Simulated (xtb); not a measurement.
dihydrogen (H2), singlet, at the geometry of the source list. Base run: xtb 6.7.1 with GFN2-xTB.

Geometry (Å):
```xyz
2

H      0.0000     0.0000     0.3686
H      0.0000     0.0000    -0.3686
```
Charge 0, spin multiplicity 1.
All else is at xtb's defaults.
Base energy -0.98187 Eh.

The base run was repeated with changes; each row names its change, and settings that it needs were set with it.

```
change           ΔE vs base (kJ/mol)  HOMO-LUMO gap (eV)  G_solv (kcal/mol)  SCF cycles
---------------  -------------------  ------------------  -----------------  ----------
base                            0.00               18.04                  -           4
alpb = chcl3                    3.22               18.04               0.77           4
etemp = 1000                    0.00               18.04                  -           4
gbsa = water                    2.89               18.04               0.69           4
alpb = dmso               (withheld)               18.04         (withheld)           4
etemp = 5000                    0.00               18.04                  -           4
etemp = 10000                  -0.01               18.04                  -           4
gbsa = methanol                 3.24               18.04               0.77           4
```

Task: What belongs in the gaps?

Result: 
- alpb = dmso, ΔE vs base (kJ/mol): 6.45
- alpb = dmso, G_solv (kcal/mol): 1.54

ALPB and GBSA are two models with their own fitted parameters for each solvent, which aren't always the measured dielectric constant.
